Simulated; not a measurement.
in.yaml

```yaml
crystal:
  periodic: [false, false, false]
  atoms:
    - {symbol: Al, position_ang: [0.000000, 0.000000, 0.000000]}
    - {symbol: C, position_ang: [0.000000, 0.000000, 1.966767]}
basis:
  gaussian: {orbitals: cc-pVTZ-DK}
magnetization: {spin_polarized: false, initial_magnetization: 3}
hamiltonian: {pseudopotentials: {relativity: none}}
correlation: {method: fic_mrcisd_q, electrons: valence}
accuracy: high
```

```sh
$ dft run in.yaml --threads 1 --pin off --events-out ev --progress --plain --max-ram 2393MiB
```

**Question.** What does the program do with this input?

**Answer.** Refused. The input was made wrong on purpose (method needs an active space), so the run isn't a sound calculation of what was asked.
```
Error: this correlation method needs an active space: name one as the reference
```

Cost: the CCSD(T)/cc-pVTZ-DK run behind this (2 atoms in its input) lasted 0.03 s of wall time on one thread of Arm Neoverse V1. The host was shared, and the program was a development build.
